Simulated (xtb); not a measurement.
xtb input (GFN2-xTB):

```bash
xtb mol.xyz --gfn 2 --ohess tight --chrg 0 --uhf 1
```
mol.xyz:
```
5

O     -0.37258683     1.69379437    -0.07721516
C     -0.76358150     0.54777663    -0.07043792
N      0.13733874    -0.48570094    -0.12603956
H     -0.10412496    -1.43272420     0.16082128
H      1.15696863    -0.29473125     0.07487931
```

End of the output:

```
optimized geometry written to: xtbopt.xyz

           -------------------------------------------------
          | TOTAL ENERGY              -10.061897916805 Eh   |
          | TOTAL ENTHALPY            -10.026080155969 Eh   |
          | TOTAL FREE ENERGY         -10.054647940073 Eh   |
          | GRADIENT NORM               0.000692370749 Eh/α |
          | HOMO-LUMO GAP               2.693207454141 eV   |
           -------------------------------------------------

------------------------------------------------------------------------
------------------------------------------------------------------------
 total:
 SCF:
 ANC optimizer:
 analytical hessian:
```
